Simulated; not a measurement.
The input, for the program:

```yaml
crystal:
  periodic: [false, false, false]
  atoms:
    - {symbol: H, position_ang: [-2.662123, 0.047936, 0.000000]}
    - {symbol: H, position_ang: [-1.483123, 0.047936, 0.000000]}
    - {symbol: Si, position_ang: [0.129877, 0.047936, 0.000000]}
    - {symbol: H, position_ang: [0.526312, -1.431577, 0.000000]}
basis:
  gaussian: {orbitals: 6-31G}
magnetization: {spin_polarized: false, initial_magnetization: 1}
correlation: {method: fic_mrcisd_q_relaxed, electrons: outside_noble_gas, active_space: {window: {electrons: 1, orbitals: 2}}}
scf: {lower_state_search: off}
```

```sh
$ dft run in.yaml --threads 1 --pin off --events-out ev --progress --plain --max-ram 2393MiB
```

Log:

```
these checks for a lower state are left out or cut short: stability, starts, cluster_reference, orbital_swaps, neighbouring_geometries, increment
236 factors; integrals over basis functions are off by at most 6.2e-4 eV
mean field evaluation 1: about -7902.7954 eV, gradient 6.3e0 eV
mean field evaluation 2: about -7902.7970 eV, gradient 6.3e0 eV
mean field evaluation 4: about -7903.3146 eV, gradient 1.4e0 eV
mean field evaluation 8: about -7903.4623 eV, gradient 4.6e-2 eV
mean field -7903.46192115 eV, -290.4468684432 hartree, gradient 1.2e-6 eV, S^2 0.750000; 0 other end points of the search recorded, 0 dependent functions left out
reference -7903.46192115 eV, -290.4468684432 hartree; 9, 8 occupied and 10, 11 virtual orbitals, 236 factors
state -7903.46192115 eV, -290.4468684432 hartree
contracted CI cycle   1: correlation 0.00000000 eV, 0.0000000000 hartree, residual 8.48e0 eV
contracted CI cycle   2: correlation -1.83256713 eV, -0.0673455998 hartree, residual 1.76e0 eV
contracted CI cycle   3: correlation -1.95024953 eV, -0.0716703485 hartree, residual 8.05e-1 eV
contracted CI cycle   4: correlation -1.97260416 eV, -0.0724918658 hartree, residual 3.47e-1 eV
contracted CI cycle   5: correlation -1.97720172 eV, -0.0726608228 hartree, residual 1.65e-1 eV
contracted CI cycle   6: correlation -1.97813510 eV, -0.0726951242 hartree, residual 6.18e-2 eV
contracted CI cycle   7: correlation -1.97827607 eV, -0.0727003048 hartree, residual 2.68e-2 eV
contracted CI cycle   8: correlation -1.97829771 eV, -0.0727010998 hartree, residual 1.09e-2 eV
contracted CI cycle   9: correlation -1.97830259 eV, -0.0727012791 hartree, residual 5.50e-3 eV
contracted CI cycle  10: correlation -1.97830387 eV, -0.0727013263 hartree, residual 2.49e-3 eV
contracted CI cycle  11: correlation -1.97830406 eV, -0.0727013331 hartree, residual 7.86e-4 eV
contracted CI cycle  12: correlation -1.97830407 eV, -0.0727013338 hartree, residual 2.25e-4 eV
state -7903.46192115 eV, -290.4468684432 hartree; corrected -7905.60827259 eV, -290.5257454041 hartree
WARN: 1 active orbitals are nearly empty or full. The corrections depend on them more than the energy does, and are more stable in an active space without them
Total energy: -7905.60827259 eV, -290.5257454041 hartree
Checks for a lower state left out: stability, starts, cluster_reference, orbital_swaps, neighbouring_geometries, increment
```

Ran on 1 thread of Arm Neoverse V1, shared host: 0.3 s wall, 0.07 GiB peak host memory.
